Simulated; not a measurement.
C2H5NOS can be A, `NC(S)C=O`, or B, `NCC(O)=S`.

Gas-phase electronic energies from the program, PBE0-D4/def2-TZVP geometries. CCSD(T)/CBS is the MP2 limit (def2-TZVPP, def2-QZVPP) plus CCSD(T) − MP2 in def2-TZVPP, frozen cores. Functionals use def2-TZVPP. B3LYP here is the variant with VWN-RPA as its local correlation; programs differ in this. One conformer a species, not always the lowest.

A:

Z-matrix (Å, degrees):
```
C
S 1 1.820
C 1 1.520 2 105.7
N 1 1.432 2 112.1 3 -127.7
H 1 1.098 2 106.8 3 112.1
H 2 1.342 1 95.1 3 -166.3
O 3 1.198 1 123.1 2 -123.7
H 3 1.110 1 115.2 2 57.5
H 4 1.014 1 109.6 2 58.4
H 4 1.015 1 109.6 2 175.1
```

B:

Z-matrix (Å, degrees):
```
C
C 1 1.510
N 1 1.442 2 117.2
H 1 1.097 2 106.0 3 121.8
H 1 1.090 2 107.8 3 -125.0
S 2 1.626 1 125.1 3 147.5
O 2 1.330 1 111.8 3 -34.3
H 3 1.012 1 110.8 2 -62.2
H 3 1.012 1 111.0 2 56.8
H 7 0.969 2 107.1 1 -178.1
```

(1) Which is lower in electronic energy at CCSD(T)/CBS, and by how much? (Estimate.)

(2) Give E(B) − E(A) in kJ/mol with B3LYP, B2PLYP, PBE0-D4, MP2/def2-TZVPP, PBE-D4, CCSD(T)/def2-TZVPP, CCSD/def2-TZVPP. (Estimate.)

Largest T1 diagnostic: 0.016.

## Answers

(1) Computed: B, by 36.3 kJ/mol.

(2) Computed: B3LYP -39.2, B2PLYP -38.9, PBE0-D4 -41.4, MP2/def2-TZVPP -38.5, PBE-D4 -43.5, CCSD(T)/def2-TZVPP -33.9, CCSD/def2-TZVPP -29.9. None reverses the order clearly.

In def2-TZVPP, CCSD(T) changes the Hartree–Fock value by −9.8 kJ/mol (the triples alone add −4.0 kJ/mol) and MP2 changes it by −14.4 kJ/mol.

Wall-clock times of runs on species here (10 atoms): PBE-D4/def2-TZVPP single point (2 runs), 1.8 to 3.1 s each; PBE0-D4/def2-TZVPP single point (2 runs), 2.1 to 4.2 s each; MP2/def2-QZVPP single point (2 runs), 16 to 21 s each; PBE0-D4/def2-TZVP relaxation (2 runs), 41 to 56 s each; CCSD(T)/def2-TZVPP single point (2 runs), 80 s to 2.3 min each. They ran on 4 threads of AMD EPYC 7B13 or AMD EPYC 7R43. The hosts were shared, so the times are rough. The program was a development build.
